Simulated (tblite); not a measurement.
Species: cyclopropylacetonitrile, C5H7N.
Atom-mapped SMILES: `[N:1]#[C:2][CH2:3][CH:4]1[CH2:5][CH2:6]1` (hydrogens: H7, H8 on C3; H9 on C4; H10, H11 on C5; H12, H13 on C6)

Computed with GFN2-xTB (tblite), gas phase: Langevin dynamics at 300 K from the optimised GFN2-xTB geometry, time step 0.5 fs, friction 0.01 fs⁻¹, 2000 steps.

Start geometry:
```
atom  x, y, z in Å
N1     -2.523    1.807   -0.975
C2     -1.968    0.921   -0.513
C3     -1.249   -0.190    0.059
C4      0.177   -0.224   -0.456
C5      1.228    0.601    0.221
C6      1.237   -0.890    0.369
H7     -1.774   -1.114   -0.205
H8     -1.258   -0.083    1.147
H9      0.244   -0.328   -1.532
H10     1.989    1.065   -0.387
H11     0.937    1.197    1.073
H12     0.953   -1.310    1.322
H13     2.003   -1.454   -0.140
```

The statistics below take the 31 frames saved every 25 fs from 250 to 1000 fs; their kinetic temperature (all 3N coordinates) averages 288 K.

Q: Give the mean, spread and extremes of the bond lengths.

A: 
| bond | start (Å) | mean (Å) | standard deviation (Å) | shortest (Å) | longest (Å) |
| --- | --- | --- | --- | --- | --- |
| N1≡C2 | 1.143 | 1.144 | 0.016 | 1.114 | 1.177 |
| C2–C3 | 1.442 | 1.445 | 0.025 | 1.395 | 1.487 |
| C3–C4 | 1.517 | 1.520 | 0.019 | 1.487 | 1.550 |
| C4–C5 | 1.498 | 1.493 | 0.026 | 1.452 | 1.552 |
| C5–C6 | 1.499 | 1.498 | 0.032 | 1.440 | 1.597 |
| C4–C6 | 1.498 | 1.494 | 0.026 | 1.419 | 1.546 |
| C3–H7 | 1.095 | 1.102 | 0.024 | 1.067 | 1.150 |
| C3–H8 | 1.094 | 1.102 | 0.043 | 1.027 | 1.239 |
| C4–H9 | 1.083 | 1.086 | 0.033 | 1.018 | 1.156 |
| C5–H10 | 1.079 | 1.083 | 0.026 | 1.027 | 1.126 |
| C5–H11 | 1.080 | 1.082 | 0.026 | 1.030 | 1.137 |
| C6–H12 | 1.080 | 1.081 | 0.025 | 1.023 | 1.138 |
| C6–H13 | 1.079 | 1.084 | 0.029 | 1.026 | 1.138 |

Q: Give the same statistics for bond angles, one of each kind among heavy atoms.

A: 
| angle | start (°) | mean (°) | standard deviation (°) | smallest (°) | largest (°) |
| --- | --- | --- | --- | --- | --- |
| N1–C2–C3 | 179.1 | 172.5 | 4.5 | 164.2 | 179.4 |
| C2–C3–C4 | 110.6 | 110.0 | 3.7 | 103.2 | 118.2 |
| C3–C4–C5 | 119.6 | 119.9 | 5.0 | 108.2 | 128.9 |
| C5–C4–C6 | 60.0 | 60.2 | 1.7 | 56.5 | 65.3 |
| C4–C5–C6 | 60.0 | 59.9 | 1.3 | 57.0 | 62.6 |

Q: How far does each atom move about its mean position (frames aligned on the start, all atoms weighted alike), and what rms force does it feel?

A: 
```json
{"atom": "N1", "rms displacement (Å)": "0.41", "rms force (eV/Å)": "2.14"}
{"atom": "C2", "rms displacement (Å)": "0.17", "rms force (eV/Å)": "2.24"}
{"atom": "C3", "rms displacement (Å)": "0.13", "rms force (eV/Å)": "1.65"}
{"atom": "C4", "rms displacement (Å)": "0.12", "rms force (eV/Å)": "1.75"}
{"atom": "C5", "rms displacement (Å)": "0.12", "rms force (eV/Å)": "1.86"}
{"atom": "C6", "rms displacement (Å)": "0.11", "rms force (eV/Å)": "1.99"}
{"atom": "H7", "rms displacement (Å)": "0.28", "rms force (eV/Å)": "0.76"}
{"atom": "H8", "rms displacement (Å)": "0.32", "rms force (eV/Å)": "1.22"}
{"atom": "H9", "rms displacement (Å)": "0.23", "rms force (eV/Å)": "1.15"}
{"atom": "H10", "rms displacement (Å)": "0.19", "rms force (eV/Å)": "1.02"}
{"atom": "H11", "rms displacement (Å)": "0.26", "rms force (eV/Å)": "0.97"}
{"atom": "H12", "rms displacement (Å)": "0.23", "rms force (eV/Å)": "0.97"}
{"atom": "H13", "rms displacement (Å)": "0.21", "rms force (eV/Å)": "1.06"}
```

The displacements run from 0.11 to 0.41 Å, the largest at N1.

Q: Follow the torsion C2–C3–C4–C5 through every second one of these frames.

A: 
```tsv
t (fs)	C2–C3–C4–C5 (°)
250	88
300	96
350	92
400	87
450	89
500	72
550	74
600	71
650	66
700	80
750	91
800	108
850	121
900	122
950	116
1000	103
```

Largest departure from the start value over all these frames: C2–C3–C4–C5 40° (start 85°).

Q: How widely does the potential energy scatter, against a harmonic estimate?

A: Mean 0.43 eV above the start, standard deviation 0.113 eV, range 0.24 to 0.70 eV. For 33 classical harmonic modes at 300 K the canonical values are 33kT/2 = 0.43 eV and kT·√(33/2) = 0.105 eV.

The run is classical and short, so these are rough statistics of one trajectory.

The cost below is that of the whole dynamics run. The run took 12 s on Arm Neoverse N1, one thread, no GPU, shared host with 64 logical CPUs at a one-minute load of 55, and the process peaked at 0.18 GiB of memory.
